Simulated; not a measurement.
# C3H4N2S, SMILES N#CCC(N)=S: a single point in a Gaussian basis

Computed with the DFT code, driven from Python.

`c3h4n2s.xyz`
```text
10

N    -2.57390    1.04070   -0.43300
C    -1.70970    0.27000   -0.35430
C    -0.61410   -0.70270   -0.29640
C     0.51290   -0.18410    0.56570
N     1.42340    0.64660   -0.02330
S     0.69530   -0.60450    2.16990
H    -0.22890   -0.87970   -1.30780
H    -0.97720   -1.66460    0.08220
H     1.30960    1.03560   -0.95270
H     2.16250    1.04270    0.54970
```

`c3h4n2s_energy.py`:
```python
# -*- coding: utf-8 -*-
"""Single point of C3H4N2S in a Gaussian basis."""

import logging
import sys
import warnings

import dft as az
import numpy as np
import pandas as pd

logging.basicConfig(stream=sys.stdout, format="[%(levelname)s] %(message)s")
logger = logging.getLogger("calc")
logger.setLevel(logging.INFO)

BASIS = "6-31G*"

warnings.simplefilter("ignore", az.DeckWarning)

system = az.Crystal.molecule_from_extxyz("c3h4n2s.xyz")

job = system.calculation().basis(gaussian=BASIS).functional(az.LibraryFunctional("wB97")).forces()
summary = job.session().plan(threads=1).execute().report

for key in ("converged", "free_energy_ev", "reference_energy_ev", "n_frozen", "n_occupied", "n_virtual"):
    logger.info(f"{key:22s} {summary[key]}")

symbols = [site.symbol for site in system.cartesian_sites]
logger.info("forces (eV/A)")
for symbol, f in zip(symbols, summary["forces_ev_ang"]):
    logger.info(f"  {symbol:2s} {f[0]:9.4f} {f[1]:9.4f} {f[2]:9.4f}")

charges = summary["charge_distribution"]
table = pd.DataFrame({"atom": symbols, "mulliken": charges["mulliken_charges_e"], "lowdin": charges["lowdin_charges_e"]})
print(table.round(3).to_string())
print("dipole (e A):", np.round(charges["dipole_moment_e_ang"], 4) + 0.0)
```

Running `python c3h4n2s_energy.py` prints:
```text
[INFO] converged              True
[INFO] free_energy_ev         -16988.891346488163
[INFO] reference_energy_ev    -16988.891346488163
[INFO] n_frozen               0
[INFO] n_occupied             [26, 26]
[INFO] n_virtual              [76, 76]
[INFO] forces (eV/A)
[INFO]   N     0.2977   -0.2226    0.0601
[INFO]   C    -0.4215    0.2485   -0.1786
[INFO]   C     0.1773   -0.0470   -0.3520
[INFO]   C     1.5459    0.4600    1.4570
[INFO]   N    -0.7900   -0.4274   -0.0592
[INFO]   S    -0.3296    0.0833   -0.9952
[INFO]   H    -0.1306    0.0351   -0.1585
[INFO]   H     0.0197    0.1685    0.1577
[INFO]   H    -0.1303   -0.1515    0.0671
[INFO]   H    -0.2386   -0.1470    0.0015
  atom  mulliken  lowdin
0    N    -0.364   0.031
1    C     0.280  -0.148
2    C    -0.412  -0.210
3    C     0.169  -0.179
4    N    -0.686  -0.269
5    S    -0.225  -0.083
6    H     0.225   0.165
7    H     0.266   0.185
8    H     0.361   0.249
9    H     0.386   0.261
dipole (e A): [ 0.6599 -0.0568 -0.799 ]
```

What to keep in mind:
- The settings weren't tested for convergence.
- The geometry is a force-field or estimated start, not a minimum of this method, and the basis set is short of its limit.
- The Löwdin charges here are taken after orthogonalising the functions within each atom; they differ from plain Löwdin charges, and their signs can be unphysical.
- Hardware and time: 9.7 s on 1 thread of Arm Neoverse V2 (shared host), peak memory 0.32 GiB.
